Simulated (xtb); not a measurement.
C$_{3}$H$_{9}$N, triplet, at the geometry of the source list (a higher spin typed on purpose: for a closed-shell molecule this is an excited state). Base run: GFN2-xTB (xtb).

Geometry (Å):
```xyz
13

C     -0.3576     1.3002     0.2948
N     -0.1368    -0.1232     0.4387
C      1.2668    -0.4527     0.3092
C     -0.9420    -0.8770    -0.4987
H     -0.0667     1.6780    -0.6989
H      0.2214     1.8288     1.0504
H     -1.4134     1.5147     0.4525
H      1.6737    -0.2001    -0.6835
H      1.3991    -1.5203     0.4774
H      1.8316     0.0911     1.0647
H     -0.6929    -0.6548    -1.5491
H     -0.7905    -1.9410    -0.3235
H     -1.9927    -0.6436    -0.3341
```
Charge 0, spin multiplicity 3.
All else is at xtb's defaults.
Base energy -13.50872 Eh.

The base run was repeated with changes; each row names its change, and settings that it needs were set with it.

```csv
change,ΔE vs base (kcal/mol),dipole (D),G_solv (kcal/mol),SCF cycles
base,0.000,1.01,-,9
etemp = 10000,-44.37,0.79,-,9
etemp = 1000,-0.002,1.01,-,9
gbsa = water,-0.97,1.16,-1.05,9
acc = 0.1,0.000,1.01,-,11
acc = 0.0001,0.000,1.01,-,15
alpb = chcl3,-3.58,1.17,-3.68,9
alpb = dmso,-3.41,1.16,-3.50,9
```

ALPB and GBSA are two models with their own fitted parameters for each solvent, which aren't always the measured dielectric constant.
